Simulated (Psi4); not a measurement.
# wB97M-V/def2-SVPD run of CH4N2S (thiourea)

What is the vertical electron affinity of CH4N2S (thiourea) at wB97M-V/def2-SVPD? 

The results are computed with Psi4 1.11.

1 further run of the same task is left out (set aside as unsound or not needed).

## (1) The structure to begin with

CH4N2S: 8 atoms, total charge 0, spin state singlet. SMILES: `NC(N)=S`. The coordinates come from a PBE0-D4/def2-TZVP relaxation. This is one conformer, not always the lowest.

Bond lengths: N1–C2 1.355 Å, C2–N3 1.355 Å, C2–S4 1.656 Å, N1–H5 1.005 Å, N1–H6 1.007 Å, N3–H7 1.005 Å, N3–H8 1.007 Å. Angles: N1–C2–N3 114.9°, N1–C2–S4 122.5°, N3–C2–S4 122.5°, C2–N1–H5 115.6°, C2–N1–H6 120.3°, C2–N3–H7 115.6°, C2–N3–H8 120.3°, H5–N1–H6 117.1°, H7–N3–H8 117.1°.

## (2) The energy at wB97M-V/def2-SVPD

File ch4n2s.json:

```json
{
 "schema_name": "qcschema_input",
 "schema_version": 1,
 "molecule": {
  "schema_name": "qcschema_molecule",
  "schema_version": 2,
  "symbols": ["N", "C", "N", "S", "H", "H", "H", "H"],
  "geometry": [0.26299318, 2.12535608, -0.59490468, -0.39899677, -0.34685923, -0.66093171, 0.23712283, -1.69060568, 1.42334172, -1.87436265, -1.62943525, -3.10482002, -0.41967038, 3.19552688, -2.00634112, 0.58505921, 2.98805385, 1.06975506, -0.00931635, -3.56846433, 1.29569072, 1.61720872, -1.07359121, 2.57821004],
  "molecular_charge": 0,
  "molecular_multiplicity": 1,
  "fix_symmetry": "c1"
 },
 "driver": "energy",
 "model": {
  "method": "wb97m-v",
  "basis": "def2-SVPD"
 },
 "keywords": {
  "puream": true,
  "e_convergence": 1e-09,
  "d_convergence": 1e-08,
  "scf_type": "pk",
  "dft_radial_points": 99,
  "dft_spherical_points": 590
 }
}
```

The run is started by

```bash
$ psi4 --qcschema ch4n2s.json -n 1 --memory 1600MB
```

stdout:

```text
[...]
  Running in c1 symmetry.
[...]
  Nuclear repulsion =  158.226581208319743
[...]
  Multiplicity = 1
[...]
  Nalpha       = 20
  Nbeta        = 20
[...]
    Number of basis functions: 119
[...]
   @RKS iter   1:  -547.76446720781530   -1.78145e-01   4.95466e-03 DIIS/ADIIS
[...]
   @RKS iter  12:  -547.93200523905546   -4.05862e-11   6.18188e-09 DIIS
[...]
    Orbital Energies [Eh]
    ---------------------
    Doubly Occupied:
       1A    -89.112429     2A    -14.559194     3A    -14.559156
       4A    -10.485791     5A     -8.063805     6A     -5.980481
       7A     -5.974901     8A     -5.971797     9A     -1.112498
      10A     -1.016849    11A     -0.853868    12A     -0.736253
      13A     -0.676929    14A     -0.656903    15A     -0.594000
      16A     -0.535381    17A     -0.471567    18A     -0.399168
      19A     -0.316309    20A     -0.306582
[...]
  @RKS Final Energy:  -547.93200523905546
   => Energetics <=
    Nuclear Repulsion Energy =            158.2265812083197432
    One-Electron Energy =               -1066.0664173519378437
    Two-Electron Energy =                 394.1466906751560941
    DFT Exchange-Correlation Energy =     -34.3987070719534671
    Empirical Dispersion Energy =           0.0000000000000000
    VV10 Nonlocal Energy =                  0.1598473013600282
    Total Energy =                       -547.9320052390554565
[...]
 Multipole Moments:
 ------------------------------------------------------------------------------------
     Multipole            Electronic (a.u.)      Nuclear  (a.u.)        Total (a.u.)
 ------------------------------------------------------------------------------------
 L = 1.  Multiply by 2.5417464519 to convert [e a0] to [Debye]
 Dipole X            :         -1.3702219            2.3207811            0.9505593
 Dipole Y            :         -1.1911539            2.0175071            0.8263532
 Dipole Z            :         -2.2697233            3.8442639            1.5745406
 Magnitude           :                                                    2.0163334
[...]
```

The result, in JSON:

```text
{
 "driver": "energy",
 "model": {
  "method": "wb97m-v",
  "basis": "def2-SVPD"
 },
 "success": true,
 "return_result": -547.9320052390555,
 "properties": {
  "calcinfo_nbasis": 119,
  "calcinfo_nmo": 119,
  "calcinfo_nalpha": 20,
  "calcinfo_nbeta": 20,
  "calcinfo_natom": 8,
  "nuclear_repulsion_energy": 158.22658120831974,
  "return_energy": -547.9320052390555,
  "scf_one_electron_energy": -1066.0664173519378,
  "scf_two_electron_energy": 394.1466906751561,
  "scf_vv10_energy": 0.15984730136002817,
  "scf_xc_energy": -34.39870707195347,
  "scf_dipole_moment": [0.9505592739773436, 0.8263531620386013, 1.5745405742021803],
  "scf_total_energy": -547.9320052390555,
  "scf_iterations": 12
 }
}
```

Run time: 4.9 min. Hardware: 1 thread of Intel Xeon Platinum 8259CL at 2.50GHz (Skylake/Cascade Lake), shared host; peak memory 0.94 GiB.

## (3) The doublet anion at the same level

File ch4n2s.in:

```
memory 1600 MB

molecule system {
  -1 2
  N
  C 1 1.35478
  N 2 1.354787 1 114.9351
  S 2 1.656105 1 122.53279 3 179.99976
  H 1 1.004524 2 115.60905 3 -171.3246
  H 1 1.006698 5 117.11968 2 -150.89566
  H 3 1.004514 2 115.60863 1 -171.32394
  H 3 1.006698 7 117.12002 2 -150.89394
  units angstrom
  symmetry c1
  no_reorient
  no_com
}

set reference uks
set puream true
set e_convergence 1e-09
set d_convergence 1e-08
set scf_type pk
set dft_radial_points 99
set dft_spherical_points 590
set maxiter 100

result = energy('wb97m-v/def2-SVPD')
```

The run is started by

```bash
$ psi4 ch4n2s.in ch4n2s.out -n 1
```

ch4n2s.out:

```text
[...]
  Running in c1 symmetry.
[...]
  Nuclear repulsion =  158.226564376745841
[...]
  Multiplicity = 2
[...]
  Nalpha       = 21
  Nbeta        = 20
[...]
    Number of basis functions: 119
[...]
   @UKS iter   1:  -547.56305846318696    2.32631e-02   6.25680e-03 ADIIS/DIIS
[...]
   @UKS iter  15:  -547.87802144606712   -7.40101e-11   9.01000e-09 DIIS
[...]
   @S^2 Observed:                7.540767838E-01
[...]
    Orbital Energies [Eh]
    ---------------------
    Alpha Occupied:
       1A    -88.901323     2A    -14.344395     3A    -14.344360
       4A    -10.196627     5A     -7.850880     6A     -5.766962
       7A     -5.761611     8A     -5.760586     9A     -0.889524
      10A     -0.802072    11A     -0.634967    12A     -0.521758
      13A     -0.462077    14A     -0.448743    15A     -0.380942
      16A     -0.323957    17A     -0.256675    18A     -0.196699
      19A     -0.120100    20A     -0.101582    21A      0.049627
    Alpha Virtual:
      22A      0.206929    23A      0.230228    24A      0.238629
      25A      0.263453    26A      0.270068    27A      0.293793
[...]
  @UKS Final Energy:  -547.87802144606712
   => Energetics <=
    Nuclear Repulsion Energy =            158.2265643767458414
    One-Electron Energy =               -1074.7051971602961657
    Two-Electron Energy =                 402.9542680074912369
    DFT Exchange-Correlation Energy =     -34.5155130215087098
    Empirical Dispersion Energy =           0.0000000000000000
    VV10 Nonlocal Energy =                  0.1618563515006999
    Total Energy =                       -547.8780214460671232
[...]
 Multipole Moments:
 ------------------------------------------------------------------------------------
     Multipole            Electronic (a.u.)      Nuclear  (a.u.)        Total (a.u.)
 ------------------------------------------------------------------------------------
 L = 1.  Multiply by 2.5417464519 to convert [e a0] to [Debye]
 Dipole X            :          0.0000058           -0.0000294           -0.0000236
 Dipole Y            :          2.3955533           -4.1503987           -1.7548453
 Dipole Z            :          1.5280550           -2.6474363           -1.1193813
 Magnitude           :                                                    2.0814650
[...]
```

Wall time 7.3 min (1 thread of Intel Xeon Platinum 8259CL at 2.50GHz (Skylake/Cascade Lake), shared host); peak memory 0.94 GiB.

## (4) Results

At wB97M-V/def2-SVPD:

```
                                         quantity          value
                     singlet CH4N2S: total energy  -547.93201 Eh
                    singlet CH4N2S: dipole moment         5.13 D
                      singlet CH4N2S: HOMO energy       -8.34 eV
                      singlet CH4N2S: LUMO energy        1.33 eV
                    singlet CH4N2S: HOMO–LUMO gap        9.67 eV
                      doublet anion: total energy  -547.87802 Eh
doublet anion: HOMO energy (highest over α and β)        1.35 eV
 doublet anion: LUMO energy (lowest over α and β)        5.44 eV
                              doublet anion: ⟨S²⟩          0.754
vertical electron affinity (to the doublet anion)      -1.469 eV
```

In words: The anion lies 1.47 eV (34 kcal/mol) above the neutral: the electron isn't bound at this level, and such a value depends on the basis. The HOMO (doublet anion) lies at positive energy, 1.35 eV; only total energies tell whether the electron is bound.
